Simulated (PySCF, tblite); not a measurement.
# C₅H₁₂O: deprotonation, part 2 of 3

tblite 0.8.0 and PySCF 2.14.0. Atoms count from 0.

## 9. Single point (C₅H₁₁O−, CCC(C)(C)[O-], multiplicity 1): wB97X-D3(BJ)/ma-def2-TZVP

Geometry: PBE0-D3(BJ)/ma-def2-SVP.

The job: settings as JSON, then the geometry in Å.

```
{"job": {"kind": "sp", "xc": "wB97X", "basis": "ma-def2-TZVP", "d3": "d3bj", "grid": 2}, "charge": -1, "multiplicity": 1}
C      1.774725    -0.778790     0.157317
C      0.877046     0.352983    -0.313430
C     -0.644130    -0.046893    -0.308977
C     -1.410015     1.153419    -0.938580
C     -1.115034    -0.146129     1.176765
O     -0.858535    -1.182432    -0.974723
H      2.837408    -0.611331    -0.093513
H      1.712504    -0.930654     1.248799
H      1.123887     0.586837    -1.365343
H      1.060257     1.276196     0.274203
H     -2.489877     0.927534    -0.932828
H     -1.244720     2.119083    -0.419280
H     -1.097713     1.258179    -1.991418
H     -2.193540    -0.376965     1.182004
H     -0.600704    -0.986381     1.671074
H     -0.945767     0.774671     1.770498
H      1.421430    -1.701885    -0.333006
```

Output:

```text
coarse grid: 13336 points
cycle   1  E = -272.4118701827  dE =  6.252e-01  |g| = 9.888e-01  |ddm| = 2.851e+00
cycle   2  E = -268.1508023133  dE =  4.261e+00  |g| = 2.950e+00  |ddm| = 1.250e+04
cycle   3  E = -272.5420322083  dE = -4.391e+00  |g| = 5.607e-01  |ddm| = 1.250e+04
cycle   4  E = -272.6020489852  dE = -6.002e-02  |g| = 3.285e-01  |ddm| = 1.240e+00
cycle   5  E = -272.6262231365  dE = -2.417e-02  |g| = 5.312e-02  |ddm| = 6.609e-01
cycle   6  E = -272.6271665677  dE = -9.434e-04  |g| = 1.961e-02  |ddm| = 6.889e-01
cycle   7  E = -272.6272640804  dE = -9.751e-05  |g| = 8.989e-03  |ddm| = 3.224e-01
cycle   8  E = -272.6272808413  dE = -1.676e-05  |g| = 2.850e-03  |ddm| = 1.122e-01
cycle   9  E = -272.6272831045  dE = -2.263e-06  |g| = 1.162e-03  |ddm| = 6.544e-02
final grid: 126344 points
cycle  10  E = -272.6146490127  dE = -6.067e-05  |g| = 6.535e-03  |ddm| = 1.011e-01
cycle  11  E = -272.6146459387  dE =  3.074e-06  |g| = 7.958e-03  |ddm| = 2.541e-02
cycle  12  E = -272.6146565133  dE = -1.057e-05  |g| = 5.833e-04  |ddm| = 2.276e-02
cycle  13  E = -272.6146565819  dE = -6.854e-08  |g| = 2.490e-04  |ddm| = 1.831e-03
cycle  14  E = -272.6146565999  dE = -1.806e-08  |g| = 4.256e-05  |ddm| = 2.750e-03
cycle  15  E = -272.6146566009  dE = -9.951e-10  |g| = 1.896e-05  |ddm| = 1.211e-03
converged SCF energy = -272.6146566009
```

Wall time 21 s (1 thread of Arm Neoverse V1, shared host); peak memory 1.1 GiB.

## 10. Single point (C₅H₁₂O): wB97X-D3(BJ)/ma-def2-TZVP in tetrahydrofuran

Geometry: PBE0-D3(BJ)/ma-def2-SVP.

The job: settings as JSON, then the geometry in Å.

```
{"job": {"kind": "sp", "xc": "wB97X", "basis": "ma-def2-TZVP", "d3": "d3bj", "grid": 2, "solvent": "tetrahydrofuran"}, "charge": 0, "multiplicity": 1}
C      1.952061    -0.589507     0.459579
C      0.987638     0.347002    -0.249684
C     -0.493212    -0.064663    -0.191049
C     -1.338937     0.959065    -0.945439
C     -0.988278    -0.204690     1.241490
O     -0.663454    -1.351186    -0.777568
H      1.805556    -1.628612     0.128318
H      2.995564    -0.309463     0.250662
H      1.820610    -0.565525     1.551861
H      1.266982     0.423240    -1.317043
H      1.083469     1.369617     0.154254
H     -2.393454     0.645556    -0.959217
H     -1.277108     1.952793    -0.476115
H     -0.996092     1.061621    -1.988665
H     -2.060820    -0.448156     1.248154
H     -0.457293    -1.015066     1.759823
H     -0.837494     0.730723     1.800950
H     -0.422840    -1.297237    -1.708633
```

Output:

```text
final grid: 131712 points
cycle   1  E = -273.2349495405  dE = -5.472e-04  |g| = 1.662e-02  |ddm| = 2.934e-01
cycle   2  E = -273.2349907619  dE = -4.122e-05  |g| = 1.525e-02  |ddm| = 5.875e-02
cycle   3  E = -273.2350293121  dE = -3.855e-05  |g| = 2.333e-03  |ddm| = 1.697e-02
cycle   4  E = -273.2350318777  dE = -2.566e-06  |g| = 8.604e-04  |ddm| = 1.211e-02
cycle   5  E = -273.2350322366  dE = -3.590e-07  |g| = 2.537e-04  |ddm| = 4.732e-03
cycle   6  E = -273.2350322586  dE = -2.203e-08  |g| = 4.601e-05  |ddm| = 5.847e-04
cycle   7  E = -273.2350322601  dE = -1.460e-09  |g| = 1.254e-05  |ddm| = 2.883e-04
converged SCF energy = -273.2350322601
```

Wall time 20 s (1 thread of Arm Neoverse V1, shared host); peak memory 1.5 GiB.

## 11. Single point (C₅H₁₁O−, CCC(C)(C)[O-], multiplicity 1): wB97X-D3(BJ)/ma-def2-TZVP in tetrahydrofuran

Geometry: PBE0-D3(BJ)/ma-def2-SVP.

The job: settings as JSON, then the geometry in Å.

```
{"job": {"kind": "sp", "xc": "wB97X", "basis": "ma-def2-TZVP", "d3": "d3bj", "grid": 2, "solvent": "tetrahydrofuran"}, "charge": -1, "multiplicity": 1}
C      1.774725    -0.778790     0.157317
C      0.877046     0.352983    -0.313430
C     -0.644130    -0.046893    -0.308977
C     -1.410015     1.153419    -0.938580
C     -1.115034    -0.146129     1.176765
O     -0.858535    -1.182432    -0.974723
H      2.837408    -0.611331    -0.093513
H      1.712504    -0.930654     1.248799
H      1.123887     0.586837    -1.365343
H      1.060257     1.276196     0.274203
H     -2.489877     0.927534    -0.932828
H     -1.244720     2.119083    -0.419280
H     -1.097713     1.258179    -1.991418
H     -2.193540    -0.376965     1.182004
H     -0.600704    -0.986381     1.671074
H     -0.945767     0.774671     1.770498
H      1.421430    -1.701885    -0.333006
```

Output:

```text
final grid: 126344 points
cycle   1  E = -272.7011852515  dE = -3.893e-03  |g| = 4.844e-02  |ddm| = 1.565e+00
cycle   2  E = -272.7013914043  dE = -2.062e-04  |g| = 5.502e-02  |ddm| = 3.146e-01
cycle   3  E = -272.7019179898  dE = -5.266e-04  |g| = 6.175e-03  |ddm| = 9.142e-02
cycle   4  E = -272.7019425183  dE = -2.453e-05  |g| = 3.739e-03  |ddm| = 7.594e-02
cycle   5  E = -272.7019478685  dE = -5.350e-06  |g| = 7.725e-04  |ddm| = 2.487e-02
cycle   6  E = -272.7019481964  dE = -3.279e-07  |g| = 1.939e-04  |ddm| = 3.686e-03
cycle   7  E = -272.7019482200  dE = -2.363e-08  |g| = 8.026e-05  |ddm| = 2.881e-03
cycle   8  E = -272.7019482232  dE = -3.148e-09  |g| = 1.586e-05  |ddm| = 1.041e-03
converged SCF energy = -272.7019482232
```

It took 20 s on 1 thread of Arm Neoverse V1, shared host; peak memory 1.4 GiB.

## 12. Single point (C5H12O): wB97X-D3(BJ)/ma-def2-TZVP in acetone

Geometry: PBE0-D3(BJ)/ma-def2-SVP.

The job: settings as JSON, then the geometry in Å.

```
{"job": {"kind": "sp", "xc": "wB97X", "basis": "ma-def2-TZVP", "d3": "d3bj", "grid": 2, "solvent": "acetone"}, "charge": 0, "multiplicity": 1}
C      1.952061    -0.589507     0.459579
C      0.987638     0.347002    -0.249684
C     -0.493212    -0.064663    -0.191049
C     -1.338937     0.959065    -0.945439
C     -0.988278    -0.204690     1.241490
O     -0.663454    -1.351186    -0.777568
H      1.805556    -1.628612     0.128318
H      2.995564    -0.309463     0.250662
H      1.820610    -0.565525     1.551861
H      1.266982     0.423240    -1.317043
H      1.083469     1.369617     0.154254
H     -2.393454     0.645556    -0.959217
H     -1.277108     1.952793    -0.476115
H     -0.996092     1.061621    -1.988665
H     -2.060820    -0.448156     1.248154
H     -0.457293    -1.015066     1.759823
H     -0.837494     0.730723     1.800950
H     -0.422840    -1.297237    -1.708633
```

Output:

```text
final grid: 131712 points
cycle   1  E = -273.2360167223  dE = -7.625e-04  |g| = 1.911e-02  |ddm| = 3.396e-01
cycle   2  E = -273.2360802272  dE = -6.350e-05  |g| = 1.722e-02  |ddm| = 7.426e-02
cycle   3  E = -273.2361299719  dE = -4.974e-05  |g| = 2.893e-03  |ddm| = 1.997e-02
cycle   4  E = -273.2361342292  dE = -4.257e-06  |g| = 1.049e-03  |ddm| = 1.640e-02
cycle   5  E = -273.2361347605  dE = -5.313e-07  |g| = 2.998e-04  |ddm| = 5.825e-03
cycle   6  E = -273.2361347912  dE = -3.069e-08  |g| = 5.432e-05  |ddm| = 6.927e-04
cycle   7  E = -273.2361347932  dE = -2.037e-09  |g| = 1.415e-05  |ddm| = 3.523e-04
converged SCF energy = -273.2361347932
```

Run time: 20 s. Hardware: 1 thread of Arm Neoverse V1, shared host; peak memory 1.5 GiB.

## 13. Single point (C5H11O−, CCC(C)(C)[O-], multiplicity 1): wB97X-D3(BJ)/ma-def2-TZVP in acetone

Geometry: PBE0-D3(BJ)/ma-def2-SVP.

The job: settings as JSON, then the geometry in Å.

```
{"job": {"kind": "sp", "xc": "wB97X", "basis": "ma-def2-TZVP", "d3": "d3bj", "grid": 2, "solvent": "acetone"}, "charge": -1, "multiplicity": 1}
C      1.774725    -0.778790     0.157317
C      0.877046     0.352983    -0.313430
C     -0.644130    -0.046893    -0.308977
C     -1.410015     1.153419    -0.938580
C     -1.115034    -0.146129     1.176765
O     -0.858535    -1.182432    -0.974723
H      2.837408    -0.611331    -0.093513
H      1.712504    -0.930654     1.248799
H      1.123887     0.586837    -1.365343
H      1.060257     1.276196     0.274203
H     -2.489877     0.927534    -0.932828
H     -1.244720     2.119083    -0.419280
H     -1.097713     1.258179    -1.991418
H     -2.193540    -0.376965     1.182004
H     -0.600704    -0.986381     1.671074
H     -0.945767     0.774671     1.770498
H      1.421430    -1.701885    -0.333006
```

Output:

```text
final grid: 126344 points
cycle   1  E = -272.7113154851  dE = -5.162e-03  |g| = 5.416e-02  |ddm| = 1.666e+00
cycle   2  E = -272.7116605504  dE = -3.451e-04  |g| = 6.064e-02  |ddm| = 3.628e-01
cycle   3  E = -272.7123022632  dE = -6.417e-04  |g| = 7.519e-03  |ddm| = 9.166e-02
cycle   4  E = -272.7123424666  dE = -4.020e-05  |g| = 4.475e-03  |ddm| = 8.956e-02
cycle   5  E = -272.7123501602  dE = -7.694e-06  |g| = 8.953e-04  |ddm| = 2.725e-02
cycle   6  E = -272.7123506017  dE = -4.414e-07  |g| = 2.347e-04  |ddm| = 4.581e-03
cycle   7  E = -272.7123506354  dE = -3.373e-08  |g| = 9.536e-05  |ddm| = 3.651e-03
cycle   8  E = -272.7123506398  dE = -4.432e-09  |g| = 1.849e-05  |ddm| = 1.221e-03
converged SCF energy = -272.7123506398
```

Run time: 20 s. Hardware: 1 thread of Arm Neoverse V1, shared host; peak memory 1.4 GiB.

## 14. Geometry optimisation with GFN2-xTB

This step treats C5H11O−, `C[CH-]C(C)(C)O`.

The job: settings as JSON, then the geometry in Å.

```
{"job": {"kind": "relax", "xc": "GFN2-xTB", "basis": "xTB"}, "charge": -1, "multiplicity": 1}
C      1.968300    -0.595600     0.454300
C      0.976900     0.355700    -0.272700
C     -0.475800    -0.072300    -0.187900
C     -1.341400     0.973700    -0.966000
C     -0.991500    -0.208500     1.252800
O     -0.674500    -1.352900    -0.786300
H      1.806000    -1.622800     0.117300
H      3.007000    -0.300400     0.255700
H      1.829600    -0.572400     1.550600
H      1.074100     1.366900     0.159600
H     -2.400400     0.641600    -0.966100
H     -1.285600     1.946100    -0.476200
H     -1.007300     1.064000    -1.972100
H     -2.053400    -0.450100     1.239300
H     -0.464800    -0.998100     1.760300
H     -0.843900     0.732600     1.822000
H     -0.421600    -1.291100    -1.705600
```

Output:

```text
step      E/eV     max force
  0    -556.95755    1.521
  1    -557.06439    0.992
  2    -557.09785    0.555
  3    -557.11378    0.262
  4    -557.11956    0.232
  5    -557.12370    0.223
  6    -557.12887    0.238
  7    -557.13663    0.297
  8    -557.14506    0.259
  9    -557.15234    0.203
 10    -557.15907    0.191
 11    -557.16636    0.252
 12    -557.17417    0.271
 13    -557.18183    0.266
 14    -557.18782    0.442
 15    -557.19489    0.302
 16    -557.20107    0.249
 17    -557.20616    0.169
 18    -557.20885    0.125
 19    -557.21150    0.125
 20    -557.21383    0.155
 21    -557.21603    0.100
 22    -557.21762    0.133
 23    -557.21893    0.118
 24    -557.22020    0.109
 25    -557.22177    0.084
 26    -557.22258    0.065
 27    -557.22348    0.056
 28    -557.22406    0.053
 29    -557.22460    0.055
 30    -557.22501    0.052
 31    -557.22534    0.037
 32    -557.22557    0.033
 33    -557.22575    0.031
 34    -557.22588    0.029
 35    -557.22603    0.033
 36    -557.22621    0.044
 37    -557.22641    0.038
 38    -557.22658    0.032
 39    -557.22671    0.032
 40    -557.22685    0.036
 41    -557.22709    0.044
 42    -557.22749    0.052
 43    -557.22803    0.060
 44    -557.22862    0.064
 45    -557.22916    0.060
 46    -557.22960    0.057
 47    -557.22993    0.057
 48    -557.23022    0.053
 49    -557.23045    0.038
 50    -557.23063    0.031
 51    -557.23079    0.025
 52    -557.23092    0.029
 53    -557.23103    0.033
 54    -557.23116    0.032
 55    -557.23131    0.027
 56    -557.23147    0.031
 57    -557.23160    0.038
 58    -557.23172    0.033
 59    -557.23182    0.020
 60    -557.23189    0.017
 61    -557.23192    0.013
 62    -557.23194    0.013
 63    -557.23195    0.010
 64    -557.23196    0.009
```

Relaxation path: (not every step is listed)

| step | energy from step 0 (eV) | largest force (eV/Å) |
| --- | --- | --- |
| 0 | 0.0000 | 1.5213 |
| 1 | -0.1068 | 0.9922 |
| 2 | -0.1403 | 0.5548 |
| 3 | -0.1562 | 0.2615 |
| 4 | -0.1620 | 0.2319 |
| 5 | -0.1662 | 0.2227 |
| 6 | -0.1713 | 0.2381 |
| 7 | -0.1791 | 0.2968 |
| 8 | -0.1875 | 0.2585 |
| 13 | -0.2243 | 0.2658 |
| 18 | -0.2513 | 0.1254 |
| 23 | -0.2614 | 0.1177 |
| 28 | -0.2665 | 0.0529 |
| 33 | -0.2682 | 0.0309 |
| 38 | -0.2690 | 0.0317 |
| 43 | -0.2705 | 0.0602 |
| 48 | -0.2727 | 0.0535 |
| 53 | -0.2735 | 0.0329 |
| 58 | -0.2742 | 0.0326 |
| 59 | -0.2743 | 0.0199 |
| 60 | -0.2743 | 0.0171 |
| 61 | -0.2744 | 0.0129 |
| 62 | -0.2744 | 0.0132 |
| 63 | -0.2744 | 0.0102 |
| 64 | -0.2744 | 0.0087 |

Close pairs (by a distance rule), those that changed most:

| bond | before (Å) | after (Å) | change (Å) |
| --- | --- | --- | --- |
| C2–O5 | 1.427 | 1.461 | +0.034 |
| C0–C1 | 1.554 | 1.529 | -0.025 |
| C2–C3 | 1.565 | 1.540 | -0.025 |
| C3–H12 | 1.064 | 1.088 | +0.024 |
| C4–H15 | 1.110 | 1.090 | -0.020 |
| C3–H10 | 1.110 | 1.092 | -0.017 |
| C2–C4 | 1.536 | 1.553 | +0.017 |
| C1–H9 | 1.104 | 1.121 | +0.017 |

The end geometry stands in the next job.

## 15. Vibrational analysis with GFN2-xTB

The job: settings as JSON, then the geometry in Å.

```
{"job": {"kind": "ir", "xc": "GFN2-xTB", "basis": "xTB"}, "charge": -1, "multiplicity": 1}
C      1.887337    -0.559779     0.453895
C      0.974638     0.280091    -0.440779
C     -0.488985    -0.045937    -0.220514
C     -1.368347     1.032645    -0.879724
C     -1.012095    -0.260816     1.226066
O     -0.767462    -1.303117    -0.911174
H      1.673168    -1.628414     0.328332
H      2.935230    -0.407924     0.159807
H      1.849535    -0.361521     1.553951
H      1.126013     1.351552    -0.148338
H     -2.409771     0.705940    -0.924259
H     -1.312891     1.963834    -0.317984
H     -1.012694     1.216482    -1.891688
H     -2.081820    -0.484077     1.223466
H     -0.488991    -1.096435     1.684562
H     -0.837018     0.635713     1.820585
H      0.036072    -1.421904    -1.437302
```

Output:

```text
mode    cm-1     km/mol
  1     106.9      8.13
  2     173.3      0.22
  3     201.8      0.28
  4     210.3      1.40
  5     259.7      1.27
  6     331.2     24.51
  7     338.3     51.80
  8     358.6     33.94
  9     398.1      1.28
 10     445.9     26.69
 11     503.3     17.24
 12     727.7     15.23
 13     771.7     44.13
 14     870.8     42.34
 15     887.5     38.00
 16     916.3     14.94
 17     970.1      2.74
 18    1009.1      7.37
 19    1036.1     10.61
 20    1058.5      9.67
 21    1088.5    103.24
 22    1156.8     71.95
 23    1174.4     23.19
 24    1258.4    185.36
 25    1353.5      1.05
 26    1357.9      5.62
 27    1378.5      1.04
 28    1401.9     66.72
 29    1494.9      0.43
 30    1500.0      3.38
 31    1507.7      1.95
 32    1517.9      2.33
 33    1531.1     13.09
 34    1554.7     10.38
 35    2552.7    385.51
 36    2609.1    439.17
 37    2873.8    244.50
 38    2905.1    136.89
 39    2936.0     77.94
 40    2954.0    181.42
 41    2987.7     25.87
 42    2999.7    154.29
 43    3015.8     69.78
 44    3028.1     57.69
 45    3437.0     43.40
ZPE 377.723  H(298)-E 401.931  G(298)-E 295.829 kJ/mol  S 355.87 J/(mol K)
```

The strongest bands and the atoms that carry them (share of the mass-weighted mode):

| cm⁻¹ | km/mol | atoms |
| --- | --- | --- |
| 1088 | 103.2 | H16 20 %, H12 19 %, C2 13 %, C3 10 % |
| 1258 | 185.4 | H16 37 %, C2 33 % |
| 2553 | 385.5 | H8 75 %, H9 18 % |
| 2609 | 439.2 | H9 75 %, H8 17 % |
| 2874 | 244.5 | H7 80 %, H6 12 % |
| 2905 | 136.9 | H6 81 %, H7 13 % |
| 2954 | 181.4 | H10 87 % |
| 3000 | 154.3 | H11 76 %, H15 15 % |

## 16. Relaxing the molecule at PBE0-D3(BJ)/ma-def2-SVP

This step treats C5H11O−, `C[CH-]C(C)(C)O`.

The job, as its differences from that of step 15:

```diff
@@ -1,2 +1,2 @@
-{"job": {"kind": "ir", "xc": "GFN2-xTB", "basis": "xTB"}, "charge": -1, "multiplicity": 1}
+{"job": {"xc": "PBE0", "basis": "ma-def2-SVP", "d3": "d3bj", "grid": 1, "kind": "geom"}, "charge": -1, "multiplicity": 1}
 C      1.887337    -0.559779     0.453895
```

Output:

```text
step   0  E = -271.82626288  max force = 0.018234
step   1  E = -271.83016346  max force = 0.003705
step   2  E = -271.82991886  max force = 0.010540
step   3  E = -271.83088717  max force = 0.002823
step   4  E = -271.83091272  max force = 0.002089
step   5  E = -271.83099758  max force = 0.000661
step   6  E = -271.83100575  max force = 0.000187
optimisation converged
```

Wall time 67 s (1 thread of Arm Neoverse V1, shared host); peak memory 0.67 GiB.

The steps of the relaxation: (the energy doesn't fall at every step)

| step | energy from step 0 (eV) | largest force component (eV/Å) |
| --- | --- | --- |
| 0 | 0.0000 | 0.9376 |
| 1 | -0.1061 | 0.1905 |
| 2 | -0.0995 | 0.5420 |
| 3 | -0.1258 | 0.1452 |
| 4 | -0.1265 | 0.1074 |
| 5 | -0.1288 | 0.0340 |
| 6 | -0.1291 | 0.0096 |

Distances of close pairs at the start and the end, largest changes first:

| bond | before (Å) | after (Å) | change (Å) |
| --- | --- | --- | --- |
| C2–C4 | 1.553 | 1.536 | -0.017 |
| C0–C1 | 1.529 | 1.512 | -0.017 |
| C1–H9 | 1.121 | 1.105 | -0.015 |
| C3–H11 | 1.089 | 1.104 | +0.015 |
| C3–H12 | 1.088 | 1.102 | +0.014 |
| C4–H15 | 1.090 | 1.104 | +0.014 |
| C4–H14 | 1.087 | 1.101 | +0.013 |
| C4–H13 | 1.093 | 1.106 | +0.013 |

The next job starts from the end point, and lists it.

| at the end point | value |
| --- | --- |
| point group (found at 0.08 Å tolerance) | C1 |
| rotational constants (GHz, main isotopes) | 4.585, 2.600, 2.544 |

[end of part 2 of 3]
